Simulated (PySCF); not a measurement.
# C5H7F: core binding energies at several levels of theory, part 4 of 4

PySCF 2.14.0. Atoms count from 0.

## (10) Core-electron binding energies: SCAN, non-relativistic

The job: settings as JSON, then the geometry in Å.

```
{"job": {"kind": "xps", "x2c": false}, "charge": 0, "multiplicity": 1}
C      1.992385     0.091760    -0.170098
C      0.629835     0.639319    -0.138761
C     -0.243363     1.559078     0.139765
C     -0.783127     0.337277    -0.547550
C     -1.584377    -0.693713     0.195407
F     -1.216738    -1.964485    -0.196969
H      2.012186    -0.903745     0.300322
H      2.318074    -0.048282    -1.213932
H      2.711540     0.748072     0.339969
H     -0.493079     2.541470     0.531904
H     -1.041412     0.390924    -1.620370
H     -2.666293    -0.580763     0.003123
H     -1.408741    -0.598967     1.281870
```

Method: delta-SCF UKS SCAN, pcX-2 on the ionised atom, pcseg-1 elsewhere, non-relativistic.

The log of the run:

```text
ground state, core basis on atom 0 (C), 150 functions
  cycle   1  E = -294.26438755  |g| = 5.30e-01
  cycle   2  E = -294.22003145  |g| = 7.35e-01
  cycle   3  E = -294.32344696  |g| = 1.16e-01
  cycle   4  E = -294.32562583  |g| = 5.22e-02
  cycle   5  E = -294.32618832  |g| = 2.34e-02
  cycle   6  E = -294.32632273  |g| = 5.26e-03
  cycle   7  E = -294.32632760  |g| = 1.15e-03
  cycle   8  E = -294.32633008  |g| = 4.49e-04
  E(ground) = -294.33246935 Eh
hole in C 1s of atom 0
  cycle   1  E = -283.06817967  |g| = 1.50e+00
  cycle   2  E = -282.19742976  |g| = 1.92e+00
  cycle   3  E = -283.43263484  |g| = 6.06e-01
  cycle   4  E = -283.51781002  |g| = 4.51e-01
  cycle   5  E = -283.62311889  |g| = 6.94e-02
  cycle   6  E = -283.62467185  |g| = 3.29e-02
  cycle   7  E = -283.62519364  |g| = 6.57e-03
  cycle   8  E = -283.62522413  |g| = 4.03e-03
  cycle   9  E = -283.62523933  |g| = 2.07e-03
  cycle  10  E = -283.62525527  |g| = 1.77e-03
  cycle  11  E = -283.62526735  |g| = 1.64e-03
  cycle  12  E = -283.62528185  |g| = 1.53e-03
  cycle  13  E = -283.62531544  |g| = 1.35e-03
  cycle  14  E = -283.62534169  |g| = 1.19e-03
  cycle  15  E = -283.62533972  |g| = 7.40e-04
  cycle  16  E = -283.62534824  |g| = 9.37e-04
  cycle  17  E = -283.62534743  |g| = 2.62e-04
  E(ion) = -283.63064762 Eh   <S^2> = 0.7823   hole on atom = 1.000   binding energy = 291.211 eV
ground state, core basis on atom 1 (C), 150 functions
  cycle   1  E = -294.32978621  |g| = 4.32e-02
  cycle   2  E = -294.32968636  |g| = 2.98e-02
  cycle   3  E = -294.32975398  |g| = 2.43e-02
  cycle   4  E = -294.32988135  |g| = 9.28e-03
  cycle   5  E = -294.32990546  |g| = 4.47e-04
  cycle   6  E = -294.32990481  |g| = 1.90e-04
  E(ground) = -294.33693758 Eh
hole in C 1s of atom 1
  cycle   1  E = -283.06289526  |g| = 1.52e+00
  cycle   2  E = -281.59455549  |g| = 2.25e+00
  cycle   3  E = -283.51775461  |g| = 5.41e-01
  cycle   4  E = -283.61037671  |g| = 3.13e-01
  cycle   5  E = -283.63664770  |g| = 1.33e-01
  cycle   6  E = -283.64319482  |g| = 3.78e-02
  cycle   7  E = -283.64399891  |g| = 1.43e-02
  cycle   8  E = -283.64423931  |g| = 1.05e-02
  cycle   9  E = -283.64439270  |g| = 6.40e-03
  cycle  10  E = -283.64456655  |g| = 6.01e-03
  cycle  11  E = -283.64463394  |g| = 3.22e-03
  cycle  12  E = -283.64465264  |g| = 1.55e-03
  cycle  13  E = -283.64465845  |g| = 5.68e-04
  cycle  14  E = -283.64465885  |g| = 2.49e-04
  E(ion) = -283.65047207 Eh   <S^2> = 0.8615   hole on atom = 1.000   binding energy = 290.794 eV
ground state, core basis on atom 2 (C), 150 functions
  cycle   1  E = -294.32890251  |g| = 4.61e-02
  cycle   2  E = -294.32816425  |g| = 6.05e-02
  cycle   3  E = -294.32892236  |g| = 2.53e-02
  cycle   4  E = -294.32908368  |g| = 4.82e-03
  cycle   5  E = -294.32908981  |g| = 5.89e-04
  cycle   6  E = -294.32908897  |g| = 1.89e-04
  E(ground) = -294.33592764 Eh
hole in C 1s of atom 2
  cycle   1  E = -283.07461736  |g| = 1.51e+00
  cycle   2  E = -281.97067844  |g| = 2.05e+00
  cycle   3  E = -283.54463662  |g| = 4.98e-01
  cycle   4  E = -283.62863585  |g| = 2.72e-01
  cycle   5  E = -283.65479332  |g| = 8.89e-02
  cycle   6  E = -283.65761590  |g| = 2.72e-02
  cycle   7  E = -283.65795196  |g| = 8.29e-03
  cycle   8  E = -283.65801106  |g| = 4.08e-03
  cycle   9  E = -283.65802752  |g| = 2.53e-03
  cycle  10  E = -283.65803830  |g| = 1.27e-03
  cycle  11  E = -283.65803909  |g| = 6.57e-04
  cycle  12  E = -283.65804034  |g| = 2.73e-04
  E(ion) = -283.66391565 Eh   <S^2> = 0.7933   hole on atom = 1.000   binding energy = 290.400 eV
ground state, core basis on atom 3 (C), 150 functions
  cycle   1  E = -294.32885193  |g| = 4.26e-02
  cycle   2  E = -294.32860917  |g| = 3.65e-02
  cycle   3  E = -294.32872748  |g| = 2.94e-02
  cycle   4  E = -294.32894543  |g| = 7.05e-03
  cycle   5  E = -294.32895680  |g| = 9.09e-04
  cycle   6  E = -294.32895701  |g| = 2.06e-04
  E(ground) = -294.33514222 Eh
hole in C 1s of atom 3
  cycle   1  E = -283.07230203  |g| = 1.52e+00
  cycle   2  E = -282.10854859  |g| = 2.04e+00
  cycle   3  E = -283.57683114  |g| = 4.08e-01
  cycle   4  E = -283.62518868  |g| = 2.31e-01
  cycle   5  E = -283.64219186  |g| = 7.10e-02
  cycle   6  E = -283.64378805  |g| = 1.87e-02
  cycle   7  E = -283.64396379  |g| = 6.72e-03
  cycle   8  E = -283.64399396  |g| = 3.25e-03
  cycle   9  E = -283.64399903  |g| = 2.77e-03
  cycle  10  E = -283.64400484  |g| = 1.33e-03
  cycle  11  E = -283.64400620  |g| = 4.33e-04
  E(ion) = -283.64879331 Eh   <S^2> = 0.7734   hole on atom = 1.000   binding energy = 290.790 eV
ground state, core basis on atom 4 (C), 150 functions
  cycle   1  E = -294.33054741  |g| = 4.17e-02
  cycle   2  E = -294.33050553  |g| = 2.50e-02
  cycle   3  E = -294.33055757  |g| = 1.93e-02
  cycle   4  E = -294.33062491  |g| = 4.68e-03
  cycle   5  E = -294.33062938  |g| = 1.19e-03
  cycle   6  E = -294.33062858  |g| = 4.23e-04
  E(ground) = -294.33653977 Eh
hole in C 1s of atom 4
  cycle   1  E = -283.02973404  |g| = 1.50e+00
  cycle   2  E = -280.18327956  |g| = 2.55e+00
  cycle   3  E = -283.20646747  |g| = 9.16e-01
  cycle   4  E = -283.50639432  |g| = 4.52e-01
  cycle   5  E = -283.57220111  |g| = 1.50e-01
  cycle   6  E = -283.57751481  |g| = 7.52e-02
  cycle   7  E = -283.58008701  |g| = 2.66e-02
  cycle   8  E = -283.58040956  |g| = 1.05e-02
  cycle   9  E = -283.58047118  |g| = 3.35e-03
  cycle  10  E = -283.58047801  |g| = 1.66e-03
  cycle  11  E = -283.58048004  |g| = 6.64e-04
  cycle  12  E = -283.58048054  |g| = 2.94e-04
  E(ion) = -283.58667085 Eh   <S^2> = 0.7719   hole on atom = 1.000   binding energy = 292.519 eV
ground state, core basis on atom 5 (F), 150 functions
  cycle   1  E = -294.36878933  |g| = 6.04e-02
  cycle   2  E = -294.36860918  |g| = 4.51e-02
  cycle   3  E = -294.36877438  |g| = 3.13e-02
  cycle   4  E = -294.36890438  |g| = 5.48e-03
  cycle   5  E = -294.36891126  |g| = 1.53e-03
  cycle   6  E = -294.36891168  |g| = 3.71e-04
  E(ground) = -294.37684834 Eh
hole in F 1s of atom 5
  cycle   1  E = -268.07001422  |g| = 2.57e+00
  cycle   2  E = -267.29698062  |g| = 2.42e+00
  cycle   3  E = -268.65506120  |g| = 7.57e-01
  cycle   4  E = -268.88412723  |g| = 3.75e-01
  cycle   5  E = -268.94977008  |g| = 1.24e-01
  cycle   6  E = -268.95405321  |g| = 8.66e-02
  cycle   7  E = -268.95794073  |g| = 1.04e-02
  cycle   8  E = -268.95798445  |g| = 4.26e-03
  cycle   9  E = -268.95799318  |g| = 1.15e-03
  cycle  10  E = -268.95799335  |g| = 5.02e-04
  cycle  11  E = -268.95799390  |g| = 1.51e-04
  E(ion) = -268.97219269 Eh   <S^2> = 0.7573   hole on atom = 1.000   binding energy = 691.296 eV
```

It took 47 s on 1 thread of Arm Neoverse V1, shared host; peak memory 0.56 GiB.

Binding energies by hole, beside the orbital energy of the ground state; the difference holds orbital relaxation and, for a density functional, its self-interaction error:

| hole | stands for | environment | ΔSCF (eV) | −ε (eV) | ⟨S²⟩ |
| --- | --- | --- | --- | --- | --- |
| C1s on C0 | C0 | allylic methyl carbon | 291.21 | 274.0 | 0.782 |
| C1s on C1 | C1 | fully substituted alkene carbon | 290.79 (doubtful) | 274.3 | 0.861 |
| C1s on C2 | C2 | alkene CH | 290.40 | 273.9 | 0.793 |
| C1s on C3 | C3 | three-membered-ring carbon | 290.79 | 274.0 | 0.773 |
| C1s on C4 | C4 | sp3 CH2 bonded to F | 292.52 | 275.2 | 0.772 |
| F1s on F5 | F5 | fluorine on an sp3 carbon | 691.30 | 665.3 | 0.757 |

Doubtful: the ion did not converge, its hole moved, or its ⟨S²⟩ is well above 0.75.

## (11) Results

The summary covers parts 1 to 4.

| quantity | value |
| --- | --- |
| point group | C1 |
| rotational constants (main isotopes) | 5.92, 2.55, 1.92 GHz |
| C1s binding energies, SCAN/pcX-2 (standing for 4 of 5 atoms) | C4 292.62, C0 291.32, C3 290.89, C2 290.50 eV |
| F1s binding energies, SCAN/pcX-2 | F5 691.94 eV |
| C1s binding energies, B3LYP/pcX-2 | C4 292.73, C0 291.41, C1 291.05, C3 291.00, C2 290.67 eV |
| F1s binding energies, B3LYP/pcX-2 | F5 691.64 eV |
| C1s binding energies, PBE0/pcX-2 | C4 292.16, C0 290.84, C1 290.56, C3 290.50, C2 290.15 eV |
| F1s binding energies, PBE0/pcX-2 | F5 691.05 eV |
| C1s binding energies, PBE/pcX-2 | C4 291.65, C0 290.46, C1 290.16, C3 290.08, C2 289.75 eV |
| F1s binding energies, PBE/pcX-2 | F5 690.81 eV |
| C1s binding energies, HF/pcX-2 (standing for 3 of 5 atoms) | C4 292.76, C0 291.21, C3 290.78 eV |
| F1s binding energies, HF/pcX-2 | F5 691.03 eV |
| C1s binding energies, SCAN/pcX-1 (standing for 4 of 5 atoms) | C4 292.61, C0 291.32, C3 290.90, C2 290.55 eV |
| F1s binding energies, SCAN/pcX-1 | F5 692.00 eV |
| C1s binding energies, SCAN/def2-TZVP (standing for 4 of 5 atoms) | C4 292.98, C0 291.70, C3 291.28, C2 290.93 eV |
| F1s binding energies, SCAN/def2-TZVP | F5 692.65 eV |
| C1s binding energies, SCAN/pcX-2, non-relativistic (standing for 4 of 5 atoms) | C4 292.52, C0 291.21, C3 290.79, C2 290.40 eV |
| F1s binding energies, SCAN/pcX-2, non-relativistic | F5 691.30 eV |

Single values in the summary come from the first sound run of each kind (SCAN/pcX-2), which need not be the best level. The start of the PBE0/def2-SVP relaxation was shaken at random by about 0.01 Å, so part of the energy gained, and of the first lengths quoted, undoes that. The optimisation took 12 steps and gained 0.135 eV; among the close pairs (by a distance rule), C3–C4 changed most, from 1.535 to 1.502 Å. No frequency check was run at this level, so the end point may be a saddle. At PBE0/pcX-2: C4 (sp3 CH2 bonded to F) binds its C1s electron 2.01 eV more tightly than C2 (alkene CH). At PBE/pcX-2: C4 (sp3 CH2 bonded to F) binds its C1s electron 1.91 eV more tightly than C2 (alkene CH). At HF/pcX-2: The C1s levels kept as sound span 1.98 eV, from C3 (three-membered-ring carbon) up to C4 (sp3 CH2 bonded to F). Only 3 of the 5 C atoms are covered by sound results. At SCAN/pcX-1: C4 (sp3 CH2 bonded to F) binds its C1s electron 2.06 eV more tightly than C2 (alkene CH). Only 4 of the 5 C atoms are covered by sound results. At SCAN/def2-TZVP: C4 (sp3 CH2 bonded to F) binds its C1s electron 2.05 eV more tightly than C2 (alkene CH). At SCAN/pcX-2, non-relativistic: C4 (sp3 CH2 bonded to F) binds its C1s electron 2.12 eV more tightly than C2 (alkene CH).
